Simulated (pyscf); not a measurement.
# Routes from `[CH2]=[C]=[NH]` + `[H][H]`

Candidate steps break at most two bonds and form at most two, except the multi-bond step, which forms three. Each was searched with GFN2-xTB (tblite) first. PySCF, gas phase, ωB97X-D3(BJ)/def2-SVP geometries. Energies: ωB97M-D3(BJ)/def2-TZVP, eV, from the separated reactants, singlet surface; ΔG‡ with ideal gas, 1 atm, RRHO with modes under 100 cm⁻¹ raised to 100, one conformer, R ln 2 for chiral ones without a mode under 150 cm⁻¹.

```json
[
 {"products": "H₃C–C≡N + H₂", "type": "concerted two-bond exchange", "ΔE‡": "1.53", "ΔE": "-1.13", "ΔG‡ 298 K": "1.90", "ΔG‡ 900 K": "2.76", "ν‡ (cm⁻¹)": "1848i"},
 {"products": "H₃C–CH=NH", "type": "multi-bond step", "ΔE‡": "3.08", "ΔE": "-1.77", "ΔG‡ 298 K": "3.35", "ΔG‡ 900 K": "3.99", "ν‡ (cm⁻¹)": "593i"},
 {"products": "H₂C=CH–NH₂", "type": "addition across a multiple bond or ene-type step", "ΔE‡": "3.11", "ΔE": "-1.66", "ΔG‡ 298 K": "3.45", "ΔG‡ 900 K": "4.19", "ν‡ (cm⁻¹)": "2047i"},
 {"products": "CH₄ + C⁻≡NH⁺", "type": "concerted two-bond exchange", "ΔE‡": "3.67", "ΔE": "-0.90", "ΔG‡ 298 K": "4.01", "ΔG‡ 900 K": "4.71", "ν‡ (cm⁻¹)": "1380i"}
]
```

Plain bond fissions and candidates not yet searched are not listed, and one of them may be faster. Each barrier is that of the saddle found; lower ones may exist. A restricted solution here is unstable towards spin polarisation, so biradical character is likely and single-reference numbers are less safe.
